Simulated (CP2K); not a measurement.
# CH3AlO (SMILES O=[CH][AlH2]) at GFN1-xTB

Aim: the energy difference between two shapes of CH3AlO at GFN1-xTB, from 2 runs. 

The calculation is run with CP2K 2026.2.

1 further run of the same task is left out (set aside as unsound or not needed).

**1. The structure to begin with**

CH3AlO: 6 atoms, total charge 0, spin state singlet. SMILES: `O=[CH][AlH2]`. The shape comes from a force field and isn't a relaxed structure.

Bond lengths: O1–C2 1.266 Å, C2–Al3 1.968 Å, C2–H4 1.055 Å, Al3–H5 1.587 Å, Al3–H6 1.626 Å. Angles: O1–C2–Al3 121.4°, O1–C2–H4 119.4°, Al3–C2–H4 119.0°, C2–Al3–H5 120.6°, C2–Al3–H6 119.4°, H5–Al3–H6 119.9°.

**2. The energy at GFN1-xTB**

File molecule.xyz:

```xyz
6

O      0.236300    -1.736300     0.995800
C     -0.128800    -1.059900    -0.010200
Al     0.047700     0.900300    -0.046100
H     -0.442600    -1.560500    -0.883700
H     -0.327600     1.721500    -1.351100
H      0.657100     1.671000     1.249200
```

File qs.inp:

```
&FORCE_EVAL
  METHOD QUICKSTEP
  &DFT
    &QS
      METHOD XTB
      EPS_DEFAULT 1.0E-10
      &XTB
        GFN_TYPE TBLITE
        &TBLITE
          METHOD GFN1
        &END
        CHECK_ATOMIC_CHARGES F
      &END
    &END
    &POISSON
      PERIODIC NONE
      POISSON_SOLVER ANALYTIC
    &END
    &SCF
      SCF_GUESS ATOMIC
      EPS_SCF 1.0E-06
      MAX_SCF 150
      ADDED_MOS 2
      &DIAGONALIZATION
        ALGORITHM STANDARD
      &END
      &MIXING
        METHOD DIRECT_P_MIXING
        ALPHA 0.4
      &END
      &SMEAR ON
        METHOD FERMI_DIRAC
        ELECTRONIC_TEMPERATURE [K] 300
      &END
    &END
    &PRINT
      &MOMENTS
        PERIODIC F
        REFERENCE COM
        MAX_MOMENT 1
      &END
      &MO ON
        ENERGIES T
        OCCUPATION_NUMBERS T
        NDIGITS 6
        &EACH
          QS_SCF 0
        &END
        ADD_LAST NUMERIC
      &END
      &HIRSHFELD OFF
      &END
    &END
  &END
  &SUBSYS
    &CELL
      ABC 9.1 11.5 10.6
      PERIODIC NONE
    &END
    &TOPOLOGY
      COORD_FILE_NAME molecule.xyz
      COORD_FILE_FORMAT XYZ
      &CENTER_COORDINATES
      &END
    &END
  &END
&END

&GLOBAL
  PROJECT qs
  RUN_TYPE ENERGY
  PRINT_LEVEL MEDIUM
&END
```

The run is started by

```bash
$ OMP_NUM_THREADS=1 cp2k.psmp -i qs.inp > qs.out 2>&1
```

The program printed, shortened:

```text
CP2K| version string:                                       CP2K version 2026.2
[...]
 GLOBAL| Method name                                                        CP2K
[...]
 GLOBAL| Run type                                                         ENERGY
[...]
                             - Atoms:                                          6
[...]
                             - Spherical basis functions:                     23
[...]
 Number of electrons:                                                         16
[...]
  *** SCF run converged in    14 steps ***
[...]
  Fermi energy:                                                -0.36602013534486
[...]
 TB_DIPOLE| Moment [Debye]         -0.81938500       1.49005529      -2.15887639
 TB_DIPOLE| Derivative [a.u.]       0.00000000       0.00000000       0.00000000
[...]
 ENERGY| Total FORCE_EVAL ( QS ) energy [hartree]             -9.639378088963515
[...]
```

It took 0.89 s on 1 thread of Intel Xeon Platinum 8375C at 2.90GHz (Ice Lake), shared host; peak memory 0.19 GiB.

**3. The distorted shape**

File molecule.xyz:

```xyz
6

O      0.228436    -1.753704     1.020129
C     -0.117880    -0.961133     0.000260
Al    -0.008152     0.957082     0.006927
H     -0.483581    -1.498235    -0.913794
H     -0.371321     1.783306    -1.406131
H      0.615575     1.740266     1.269590
```

File calc.inp:

```
&FORCE_EVAL
  METHOD Quickstep
  &DFT
    CHARGE 0
    MULTIPLICITY 1
    ! Quickstep
    &QS
      METHOD XTB
      EPS_DEFAULT 1.0E-10
      &XTB
        GFN_TYPE TBLITE
        &TBLITE
          METHOD GFN1
        &END TBLITE
        CHECK_ATOMIC_CHARGES F
      &END XTB
    &END QS
    &POISSON
      PERIODIC NONE
      POISSON_SOLVER ANALYTIC
    &END POISSON
    ! SCF settings
    &SCF
      SCF_GUESS ATOMIC
      EPS_SCF 1.0E-06
      MAX_SCF 150
      ADDED_MOS 2
      &DIAGONALIZATION
        ALGORITHM STANDARD
      &END DIAGONALIZATION
      &MIXING
        METHOD DIRECT_P_MIXING
        ALPHA 0.4
      &END MIXING
      &SMEAR ON
        METHOD FERMI_DIRAC
        ELECTRONIC_TEMPERATURE [K] 300
      &END SMEAR
    &END SCF
    &PRINT
      &MOMENTS
        PERIODIC F
        REFERENCE COM
        MAX_MOMENT 1
      &END MOMENTS
      &MO ON
        ENERGIES T
        OCCUPATION_NUMBERS T
        NDIGITS 6
        &EACH
          QS_SCF 0
        &END EACH
        ADD_LAST NUMERIC
      &END MO
      &HIRSHFELD OFF
      &END HIRSHFELD
    &END PRINT
  &END DFT
  ! atoms, cell and kinds
  &SUBSYS
    ! box in angstrom
    &CELL
      ABC [angstrom] 9.1 11.5 10.7
      PERIODIC NONE
    &END CELL
    &TOPOLOGY
      COORD_FILE_NAME molecule.xyz
      COORD_FILE_FORMAT XYZ
      &CENTER_COORDINATES
      &END CENTER_COORDINATES
    &END TOPOLOGY
  &END SUBSYS
&END FORCE_EVAL
&GLOBAL
  PROJECT_NAME calc
  RUN_TYPE ENERGY
  PRINT_LEVEL MEDIUM
&END GLOBAL
```

The run is started by

```bash
$ OMP_NUM_THREADS=1 cp2k.psmp -i calc.inp > calc.out 2>&1
```

The program printed, shortened:

```text
CP2K| version string:                                       CP2K version 2026.2
[...]
 GLOBAL| Method name                                                        CP2K
[...]
 GLOBAL| Run type                                                         ENERGY
[...]
                             - Atoms:                                          6
[...]
                             - Spherical basis functions:                     23
[...]
 Number of electrons:                                                         16
[...]
  *** SCF run converged in    16 steps ***
[...]
  Fermi energy:                                                -0.38631655816562
[...]
 TB_DIPOLE| Moment [Debye]         -0.82169847       1.86532296      -2.05268316
 TB_DIPOLE| Derivative [a.u.]       0.00000000       0.00000000       0.00000000
[...]
 ENERGY| Total FORCE_EVAL ( QS ) energy [hartree]             -9.625712664816728
[...]
```

Wall time 0.88 s (1 thread of Intel Xeon Platinum 8375C at 2.90GHz (Ice Lake), shared host); peak memory 0.19 GiB.

**4. Outcome**

At GFN1-xTB:

| quantity | value |
| --- | --- |
| first shape: total energy | -9.63938 Eh |
| first shape: dipole moment (from atomic charges alone) | 2.75 D |
| first shape: HOMO energy | -11.31 eV |
| first shape: LUMO energy | -9.06 eV |
| first shape: HOMO–LUMO gap | 2.24 eV |
| distorted shape: total energy | -9.62571 Eh |
| distorted shape: dipole moment (from atomic charges alone) | 2.89 D |
| distorted shape: HOMO energy | -11.69 eV |
| distorted shape: LUMO energy | -9.62 eV |
| distorted shape: HOMO–LUMO gap | 2.07 eV |
| energy change with the atoms displaced | 0.372 eV |

With the atoms displaced the energy rises by 0.37 eV (35.9 kJ/mol). The first shape isn't relaxed at this level, so the change isn't measured from a minimum. The dipole (first shape) comes from point charges on the atoms alone, without atomic dipoles, so it is partial. The dipole (distorted shape) comes from point charges on the atoms alone, without atomic dipoles, so it is partial.
